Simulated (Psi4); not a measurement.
# UMP2/cc-pVTZ run of BF2 (SMILES F[B]F)

Aim: the vertical ionisation energy of BF2 at UMP2/cc-pVTZ, from 2 runs. 

Program for the calculation: Psi4 1.11.

**1. The molecule**

The species is BF2 (3 atoms), meant as a doublet with charge 0. As SMILES, `F[B]F`. The shape is that of a PBE0-D4/def2-TZVP optimisation.

Bond lengths: F1–B2 1.306 Å, B2–F3 1.306 Å. Angles: F1–B2–F3 121.1°.

**2. The energy at UMP2/cc-pVTZ**

File job.in:

```
memory 1.6 GB

molecule geom {
  0 2
  F      0.513100    -1.044300     0.160000
  B      0.279000     0.240500     0.181300
  F     -0.802900     0.738900    -0.354600
  units angstrom
  symmetry c1
}

set reference uhf
set puream true
set e_convergence 1e-09
set d_convergence 1e-08
set scf_type pk
set num_frozen_docc 3
set mp2_type conv
set maxiter 200

e_tot, wfn = energy("mp2/cc-pVTZ", return_wfn=True)
```

On the command line:

```bash
psi4 -i job.in -o job.out -n 1
```

job.out:

```text
[...]
  Running in c1 symmetry.
[...]
  Nuclear repulsion =   55.302284297814481
[...]
  Multiplicity = 2
[...]
  Nalpha       = 12
  Nbeta        = 11
[...]
    Number of basis functions: 90
[...]
   @UHF iter   1:  -223.65270810217157   -8.36720e-01   4.39022e-03 DIIS/ADIIS
[...]
   @UHF iter  12:  -223.70742178599696   -1.02318e-11   6.56767e-09 DIIS
[...]
   @S^2 Observed:                7.521937109E-01
[...]
    Orbital Energies [Eh]
    ---------------------
    Alpha Occupied:
       1A    -26.337668     2A    -26.337646     3A     -7.749936
       4A     -1.671158     5A     -1.642765     6A     -0.843812
       7A     -0.791540     8A     -0.754035     9A     -0.732221
      10A     -0.676613    11A     -0.676531    12A     -0.413476
    Alpha Virtual:
      13A      0.102668    14A      0.204742    15A      0.208594
      16A      0.262861    17A      0.298584    18A      0.490628
      19A      0.520997    20A      0.561406    21A      0.667210
      22A      0.669966    23A      0.669994    24A      0.787877
      25A      1.015790    26A      1.033978    27A      1.046624
[...]
  @UHF Final Energy:  -223.70742178599696
   => Energetics <=
    Nuclear Repulsion Energy =             55.3022842978144809
    One-Electron Energy =                -421.3096517676273152
    Two-Electron Energy =                 142.2999456838158778
    Total Energy =                       -223.7074217859969565
  UHF NO Occupations:
  HONO-2 :   10  A 1.9995905
  HONO-1 :   11  A 1.9994544
[...]
 Multipole Moments:
 ------------------------------------------------------------------------------------
     Multipole            Electronic (a.u.)      Nuclear  (a.u.)        Total (a.u.)
 ------------------------------------------------------------------------------------
 L = 1.  Multiply by 2.5417464519 to convert [e a0] to [Debye]
 Dipole X            :          0.3411652           -0.1595680            0.1815972
 Dipole Y            :          0.2665564           -0.1247259            0.1418304
 Dipole Z            :          0.0000000            0.0000000            0.0000000
 Magnitude           :                                                    0.2304201
[...]
	SCS-MP2 Total Energy (a.u.)        :  -224.25984441371622
	SOS-MP2 Total Energy (a.u.)        :  -224.20897940179313
	SCSN-MP2 Total Energy (a.u.)       :  -223.97598904895077
[...]
	SOS-PI-MP2 Total Energy (a.u.)     :  -224.29257233775917
[...]
	MP2 Total Energy (a.u.)            :  -224.27798150159632
[...]
```

Run time: 6.6 s. Hardware: 1 thread of AMD EPYC 7B13 (Zen 3), shared host; peak memory 0.47 GiB.

**3. The singlet cation**

File calc.dat:

```
memory 1.6 GB

molecule {
  1 1
  F      0.513100    -1.044300     0.160000
  B      0.279000     0.240500     0.181300
  F     -0.802900     0.738900    -0.354600
  symmetry c1
}

set {
  puream true
  e_convergence 1e-09
  d_convergence 1e-08
  scf_type pk
  num_frozen_docc 3
  mp2_type conv
}

E, wfn = energy("mp2/cc-pVTZ", return_wfn=True)
print_variables()
```

On the command line:

```bash
psi4 -i calc.dat -o calc.out -n 1
```

calc.out:

```text
[...]
  Running in c1 symmetry.
[...]
  Nuclear repulsion =   55.302284297814481
[...]
  Multiplicity = 1
[...]
  Nalpha       = 11
  Nbeta        = 11
[...]
    Number of basis functions: 90
[...]
   @RHF iter   1:  -223.23120490993489   -4.15217e-01   5.14946e-03 DIIS/ADIIS
[...]
   @RHF iter  12:  -223.32494969926455   -1.25056e-12   2.21735e-09 DIIS
[...]
    Orbital Energies [Eh]
    ---------------------
    Doubly Occupied:
       1A    -26.680148     2A    -26.680122     3A     -8.200448
       4A     -1.989423     5A     -1.961443     6A     -1.153453
       7A     -1.096280     8A     -1.052019     9A     -1.044872
      10A     -0.993531    11A     -0.984490
[...]
  @RHF Final Energy:  -223.32494969926455
   => Energetics <=
    Nuclear Repulsion Energy =             55.3022842978144809
    One-Electron Energy =                -413.5820072369119771
    Two-Electron Energy =                 134.9547732398329458
    Total Energy =                       -223.3249496992645504
[...]
 Multipole Moments:
 ------------------------------------------------------------------------------------
     Multipole            Electronic (a.u.)      Nuclear  (a.u.)        Total (a.u.)
 ------------------------------------------------------------------------------------
 L = 1.  Multiply by 2.5417464519 to convert [e a0] to [Debye]
 Dipole X            :          1.4378734           -0.1595680            1.2783055
 Dipole Y            :          1.1238619           -0.1247259            0.9991360
 Dipole Z            :          0.0000000            0.0000000            0.0000000
 Magnitude           :                                                    1.6224480
[...]
	SCS-MP2 Total Energy (a.u.)        :  -223.88803106656363
	SOS-MP2 Total Energy (a.u.)        :  -223.83684925003766
	SCSN-MP2 Total Energy (a.u.)       :  -223.59518969052158
[...]
	SOS-PI-MP2 Total Energy (a.u.)     :  -223.92216584183319
[...]
	MP2 Total Energy (a.u.)            :  -223.90507810782000
[...]
```

Run time: 5.4 s. Hardware: 1 thread of AMD EPYC 7B13 (Zen 3), shared host; peak memory 0.47 GiB.

**4. Summary of results**

Level: UMP2/cc-pVTZ, 3 core orbitals frozen.

| quantity | value |
| --- | --- |
| doublet BF2: total energy | -224.27798 Eh |
| doublet BF2: HOMO energy (Hartree–Fock orbitals) (highest over α and β) | -11.25 eV |
| doublet BF2: LUMO energy (Hartree–Fock orbitals) (lowest over α and β) | 1.89 eV |
| doublet BF2: correlation energy (3 core orbitals frozen) | -570.6 mEh |
| doublet BF2: ⟨S²⟩ of the reference determinant | 0.752 |
| singlet cation: total energy | -223.90508 Eh |
| singlet cation: HOMO energy (Hartree–Fock orbitals) | -26.79 eV |
| singlet cation: LUMO energy (Hartree–Fock orbitals) | -9.52 eV |
| singlet cation: HOMO–LUMO gap (Hartree–Fock orbitals) | 17.27 eV |
| singlet cation: correlation energy (3 core orbitals frozen) | -580.1 mEh |
| vertical ionisation energy (to the singlet cation) | 10.147 eV |

What this shows: The vertical ionisation energy comes to 10.15 eV (979 kJ/mol). 
